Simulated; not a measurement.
Input for the program: U-CCSD(T)/cc-pVTZ on BH, a point of a bond scan (R = 1.110 Å).

Input:
```yaml
crystal:
  periodic: [false, false, false]
  atoms:
    - {symbol: B, position_ang: [-0.00000000, -0.00000000, -0.20550988]}
    - {symbol: H, position_ang: [0.00000000, 0.00000000, 0.90424347]}
basis:
  gaussian:
    orbitals: cc-pVTZ
correlation: {method: ccsd_t, electrons: outside_noble_gas}
scf: {omitted_lower_state_checks: [cluster_reference]}
magnetization: {spin_polarized: true, initial_magnetization: 0}
```

Program output:

```
WARN dft: RAYON_NUM_THREADS=1 ignored (pool sized by the plan → 1); use --threads N
Functional definition: HF
these checks for a lower state are left out or cut short: cluster_reference
integrals: 0.02 GiB planned
250 factors; integrals over basis functions are off by at most 1.2e-3 eV
mean field: 0.05 GiB planned
mean field evaluation 1: about -683.3186 eV, gradient 5.4e0 eV
mean field evaluation 2: about -683.3181 eV, gradient 5.4e0 eV
mean field evaluation 4: about -683.6595 eV, gradient 2.9e-1 eV
mean field evaluation 8: about -683.6611 eV, gradient 1.8e-3 eV
mean field evaluation 16: about -683.8567 eV, gradient 3.6e-1 eV
mean field evaluation 32: about -683.6611 eV, gradient 1.8e-6 eV
mean field -683.86557997 eV, -25.1315965232 hartree, gradient 4.5e-6 eV, S^2 0.506255; 3 other end points of the search recorded, 0 dependent functions left out
1 core orbitals not correlated
reference -683.86557997 eV, -25.1315965232 hartree; 2, 2 occupied and 41, 41 virtual orbitals, 250 factors
second order -1.63412317 eV of doubles, -0.00000000 eV of singles
coupled cluster: 0.07 GiB planned
cycle   1  -1.96481169 eV  change   -3.3e-1 eV  update   5.7e-2
cycle   2  -2.16145708 eV  change   -2.0e-1 eV  update   3.9e-2
cycle   3  -2.24431792 eV  change   -8.3e-2 eV  update   3.0e-2
cycle   4  -2.33752948 eV  change   -9.3e-2 eV  update   2.3e-2
cycle   5  -2.40639395 eV  change   -6.9e-2 eV  update   1.5e-2
cycle   6  -2.44617717 eV  change   -4.0e-2 eV  update   7.5e-3
cycle   7  -2.44972355 eV  change   -3.5e-3 eV  update   3.2e-3
cycle   8  -2.44898087 eV  change    7.4e-4 eV  update   1.1e-3
cycle   9  -2.44986658 eV  change   -8.9e-4 eV  update   3.9e-4
cycle  10  -2.44916267 eV  change    7.0e-4 eV  update   1.4e-4
cycle  11  -2.44933470 eV  change   -1.7e-4 eV  update   4.9e-5
cycle  12  -2.44937729 eV  change   -4.3e-5 eV  update   2.2e-5
cycle  13  -2.44935658 eV  change    2.1e-5 eV  update   9.9e-6
cycle  14  -2.44935586 eV  change    7.1e-7 eV  update   3.0e-6
coupled cluster: 0.07 GiB planned
perturbative correction -0.05508867 eV, -0.0020244711 hartree
Total energy: -686.37002450 eV, -25.2236331620 hartree
Checks for a lower state left out: cluster_reference
```

Self-consistency was reached. Its determinant has ⟨S²⟩ = 0.51, a mixture of spin states.

Cost: around 0.9 core-seconds (rough).
